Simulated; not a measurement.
# CHF3: the cost of one run

Computed with an electronic-structure code, Gaussian basis. Level: UKS PBE0/def2-TZVP.

**1. The starting structure**

5 atoms, charge 0, spin multiplicity 3.

Atoms are counted from 1 here; the program's logs count them from 0.

Bond lengths: C1–F2 1.319 Å, C1–F4 1.319 Å, C1–H5 1.106 Å. Angles: F2–C1–F4 113.6°, F2–C1–H5 115.0°, F4–C1–H5 115.0°.

As a file:

```xyz
5
charge 0, multiplicity 3
C    -0.0493    0.4895    0.0487
F     1.1423    0.9143    0.4217
F    -0.6866   -2.1067    0.6809
F    -0.4115    0.9138   -1.1464
H    -0.2462   -0.5814    0.2441
```

The start was built by rule and, where that kept it together, relaxed with GFN2-xTB. Sticks and bond lists go by distance. 

**2. The run**

The input, in.yaml:

```yaml
crystal:
  periodic: [false, false, false]
  atoms:
    - {symbol: C, position_ang: [-0.049316, 0.489501, 0.048729]}
    - {symbol: F, position_ang: [1.142317, 0.914273, 0.421742]}
    - {symbol: F, position_ang: [-0.686609, -2.106728, 0.680903]}
    - {symbol: F, position_ang: [-0.411467, 0.913839, -1.146404]}
    - {symbol: H, position_ang: [-0.246229, -0.581367, 0.244135]}
basis:
  gaussian: {orbitals: def2-TZVP}
magnetization: {spin_polarized: true, initial_magnetization: 2}
hamiltonian: {xc: pbe0}
relax: {f_tol: 0.004, max_steps: 80}
```

On the command line:

```bash
$ dft run in.yaml --threads 1 --pin off --events-out ev --progress --plain --max-ram 2176MiB
```

Q: Estimate wall time and peak memory on 1 thread of Intel Xeon 6975P-C, shared host.

About 99 s, with a peak of 0.32 GiB.
